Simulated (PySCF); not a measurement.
**BNH4 (SMILES [H]B([H])N): levels of theory compared**

Aim: a comparison of 6 runs (SVWN5/STO-3G, UPBE0/STO-3G, wB97X-V/STO-3G, CCSDTQ/STO-3G, QCISD(T)/STO-3G, FCI/STO-3G) of BNH4. 

The results are computed with PySCF 2.14.0.

4 further runs of the same task are left out: 4 set aside as unsound or not needed.

## Step 1: Starting point

BNH4 has 6 atoms, charge 0, and is taken as a singlet. As SMILES, `[H]B([H])N`. The B1–H3 distance was set to 3.279 Å, away from the relaxed value. At this shape a bond of the SMILES string is far longer than usual.

Bond lengths: B1–N4 1.378 Å, B1–H2 1.171 Å, N4–H5 1.007 Å, N4–H6 1.007 Å. Angles: B1–N4–H5 123.8°, B1–N4–H6 123.7°, H2–B1–N4 118.8°, H5–N4–H6 112.5°.

## Step 2: The energy at SVWN5/STO-3G (run 1)

File run.py:

```python
from pyscf import gto, dft

mol = gto.Mole()
mol.atom = [
    ('B', (1.098937, -1.027850, 1.115614)),
    ('H', (2.087097, -0.948700, 1.739404)),
    ('H', (-0.078600, 1.496820, -0.614110)),
    ('N', (0.411597, -2.221720, 1.108094)),
    ('H', (-0.442313, -2.373580, 0.596904)),
    ('H', (0.708207, -3.039960, 1.613924)),
]
mol.charge = 0
mol.basis = 'sto-3g'
mol.verbose = 4
mol.max_memory = 1860
mol.build()

myscf = dft.RKS(mol, xc='svwn')
myscf.grids.level = 5
myscf.conv_tol = 1e-10
myscf.kernel()
if not myscf.converged:
    myscf = myscf.newton().run(myscf.mo_coeff, myscf.mo_occ)

e_tot = myscf.e_tot
print('E(%s) = %.9f' % ('SVWN5', e_tot))
```

Run with:

```sh
$ OMP_NUM_THREADS=1 python run.py
```

The log of the run:

```text
PySCF version 2.14.0

[... 114 lines left out ...]
SCF not converged.
SCF energy = -79.9165699454075
[... 55 lines left out ...]
converged SCF energy = -79.9165699626422
E(SVWN5) = -79.916569963
```

Run time: 2.7 s. Hardware: 1 thread of AMD EPYC 9R45 (Zen 5), shared host; peak memory 0.15 GiB.

## Step 3: A single-point energy at UPBE0/STO-3G (run 2)

File job.py:

```python
from pyscf import gto, dft

system = gto.M(
    atom='''
B      2.076690    -1.942355     2.108205
H      3.944042    -1.792783     3.286997
H     -0.148532     2.828580    -1.160500
N      0.777806    -4.198442     2.093994
H     -0.835850    -4.485416     1.127985
H      1.338317    -5.744692     3.049874
''',
    charge=0,
    max_memory=1860,
    unit='bohr',
    basis='sto-3g',
    verbose=3,
)

ks = dft.UKS(system)
ks.xc = 'pbe0'
ks.grids.level = 5
ks.conv_tol = 1e-10
ks.kernel()
if not ks.converged:
    ks = ks.newton().run(ks.mo_coeff, ks.mo_occ)
for _ in range(3):
    mo, _, stable, _ = ks.stability(return_status=True)
    if stable:
        break
    ks.kernel(ks.make_rdm1(mo, ks.mo_occ))

e_tot = ks.e_tot
print(f'total energy: {e_tot:.8f} hartree')
```

Run with:

```sh
$ OMP_NUM_THREADS=1 python job.py
```

The log of the run:

```text
converged SCF energy = -80.5765388482254  <S^2> = 4.1611159e-12  2S+1 = 1
<class 'pyscf.dft.uks.UKS'> wavefunction is stable in the internal stability analysis
total energy: -80.57653885 hartree
```

It took 8.7 s on 1 thread of AMD EPYC 9R45 (Zen 5), shared host; peak memory 0.37 GiB.

Runs 3 to 5 aren't shown in full; the table further down has their settings and results.

## Step 4: The energy at FCI/STO-3G (run 6)

File calc.py:

```python
from pyscf import gto, mcscf
from pyscf import fci

mol = gto.M(
    atom='''
B      1.098937    -1.027850     1.115614
H      2.087097    -0.948700     1.739404
H     -0.078600     1.496820    -0.614110
N      0.411597    -2.221720     1.108094
H     -0.442313    -2.373580     0.596904
H      0.708207    -3.039960     1.613924
''',
    max_memory=1860,
    verbose=3,
    basis='sto-3g',
)

mf = mol.RHF()
mf.conv_tol = 1e-10
mf.kernel()
if not mf.converged:
    mf = mf.newton().run(mf.mo_coeff, mf.mo_occ)

cas = mcscf.CASCI(mf, mf.mo_coeff.shape[-1] - 2, (mol.nelec[0] - 2, mol.nelec[1] - 2))  # full CI above the frozen core
cas.fcisolver = fci.direct_spin0.FCI(mol)  # even spin states alone
cas.kernel()
print('<S^2> = %.4f' % cas.fcisolver.spin_square(cas.ci, cas.ncas, cas.nelecas)[0])
etot = cas.e_tot
print('E = %.10f Eh' % etot)
```

Run with:

```sh
$ OMP_NUM_THREADS=1 python calc.py
```

The log of the run:

```text
converged SCF energy = -80.0597115244058
CASCI E = -80.3747863272446  E(CI) = -31.6905462021121  S^2 = 0.0000000
<S^2> = 0.0000
E = -80.3747863272 Eh
```

It took 4.2 s on 1 thread of AMD EPYC 9R45 (Zen 5), shared host; peak memory 0.3 GiB.

## Step 5: Overview of the runs

```csv
run,level,follow instability,nlc grid,energy (Eh),dipole moment (D) of the reference,HOMO energy (eV),LUMO energy (eV),wall time
1,SVWN5/STO-3G,–,–,-79.916570,3.60,-1.21,-0.38,2.7 s
2,UPBE0/STO-3G,yes,–,-80.576539,3.68,-2.10,-0.02,8.7 s
3,wB97X-V/STO-3G,–,1,-80.628261,3.85,-3.88,1.78,16 s
4,CCSDTQ/STO-3G,–,–,-80.374850,4.11,-3.17,2.76,13 s
5,QCISD(T)/STO-3G,–,–,-80.376275,4.11,-3.17,2.76,0.44 s
6,FCI/STO-3G,–,–,-80.374786,4.11,-3.17,2.76,4.2 s
```

## Step 6: Outcome

```
                                          quantity         value
                               run 6: total energy  -80.37479 Eh
       run 6: dipole moment (Hartree–Fock density)        4.11 D
        run 6: HOMO energy (Hartree–Fock orbitals)      -3.17 eV
        run 6: LUMO energy (Hartree–Fock orbitals)       2.76 eV
      run 6: HOMO–LUMO gap (Hartree–Fock orbitals)       5.93 eV
run 6: correlation energy (2 core orbitals frozen)    -315.1 mEh
```

**Reading.** Against full CI in this basis: CCSDTQ -0.1 mEh; QCISD(T) -1.5 mEh. Over runs 1, 2, 3 the dipole moment (its size) runs from 3.60 D (SVWN5/STO-3G) to 3.85 D (wB97X-V/STO-3G). Over runs 1, 2, 3 the HOMO–LUMO gap runs from 0.84 eV (SVWN5/STO-3G) to 5.66 eV (wB97X-V/STO-3G). Totals of different functionals can't be ranked against each other. In run 5 the T1 diagnostic is large, so a single reference may not serve. In runs 1, 2, 3, 4, 5, 6 the basis is minimal, so the values are rough. All runs together took 45 s, the longest 16 s.
